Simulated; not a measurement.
Input file:

```yaml
crystal:
  periodic: [false, false, false]
  atoms:
    - {symbol: P, position_ang: [-0.009906, -0.745655, 1.777475]}
    - {symbol: Ge, position_ang: [-0.010739, 0.571072, 0.031372]}
    - {symbol: P, position_ang: [0.037225, -0.601859, -1.940493]}
    - {symbol: H, position_ang: [-0.065552, 0.252910, 2.748556]}
basis:
  gaussian: {orbitals: cc-pVDZ}
magnetization: {spin_polarized: true, initial_magnetization: 3}
correlation: {method: mp2, electrons: valence}
output: {forces: true}
```

```sh
$ dft run in.yaml --threads 1 --pin off --events-out ev --progress --plain --max-ram 2393MiB
```

Question: Roughly how long does this take on 1 thread of Arm Neoverse N1, shared host, and how much host memory?

Answer: 20 s wall and 0.27 GiB.

```
758 factors; integrals over basis functions are off by at most 1.2e-3 eV
mean field evaluation 1: about -75029.4065 eV, gradient 9.1e0 eV
mean field evaluation 2: about -75029.4135 eV, gradient 9.1e0 eV
mean field evaluation 4: about -75030.8570 eV, gradient 2.7e0 eV
mean field evaluation 8: about -75031.1738 eV, gradient 2.7e-1 eV
mean field evaluation 16: about -75031.1828 eV, gradient 4.8e-6 eV
mean field evaluation 32: about -75031.1628 eV, gradient 6.5e-1 eV
mean field evaluation 64: about -75031.1738 eV, gradient 1.6e-1 eV
mean field -75031.18283841 eV, -2757.3451113492 hartree, gradient 4.8e-6 eV, S^2 4.164377; 9 other end points of the search recorded, 0 dependent functions left out
19 core orbitals not correlated: weight in the atoms' cores, before any rotation towards them, 1.000 or more for the frozen orbitals, at most 0.000 for the correlated occupied ones
reference -75031.18283841 eV, -2757.3451113492 hartree; 14, 11 occupied and 35, 38 virtual orbitals, 758 factors
second order -7.21114132 eV of doubles, -0.00000000 eV of singles
the calculation of the forces begins
Total energy: -75038.39397973 eV, -2757.6101159049 hartree
Atom 0 at    -0.009906    -0.745655     1.777475 Å, force    -0.346877    -0.179730    -1.095403 eV/Å
Atom 1 at    -0.010739     0.571072     0.031372 Å, force    -0.387897    -0.353524     0.778505 eV/Å
Atom 2 at     0.037225    -0.601859    -1.940493 Å, force     0.306008    -0.089723    -0.250728 eV/Å
Atom 3 at    -0.065552     0.252910     2.748556 Å, force     0.428766     0.622977     0.567626 eV/Å
Dipole moment:     0.258857     0.302680    -0.097986 e Å
```

Forces (eV/Å):
```
P   -0.347 -0.180 -1.095
Ge  -0.388 -0.354  0.779
P    0.306 -0.090 -0.251
H    0.429  0.623  0.568
```
